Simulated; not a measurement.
A calculation on C (R-3m, No. 166; start mp-569416; another form than the element's usual one) returned lattice constant a 2.445 Å, lattice parameter c 40.673 Å, equilibrium volume per atom 8.77 Å³/atom.

Question: Which level of theory produced these numbers?
A) LDA
B) PBE-D3(BJ)
C) PBEsol
D) PBE

Answer: A, LDA

The others give: PBE-D3(BJ) 2.465 Å, 41.020 Å, 8.99 Å³/atom; PBEsol 2.459 Å, 44.707 Å, 9.75 Å³/atom; PBE 2.467 Å, 53.367 Å, 11.72 Å³/atom.

Unless a cell is named, each level is at its own relaxed cell (LDA 8.77, PBE 11.72, PBE-D3(BJ) 8.99, PBEsol 9.75 Å³/atom).

Caveats: the relaxation could not lower the start's symmetry, so the cell can be a saddle point above a distorted one (PBE-D3(BJ), PBEsol, PBE, LDA). The program's density-functional and Hartree–Fock values are scalar-relativistic unless marked +SOC, with PAW data made under PBE.

A start named mp-… is a Materials Project structure, which can be a computed phase never made.
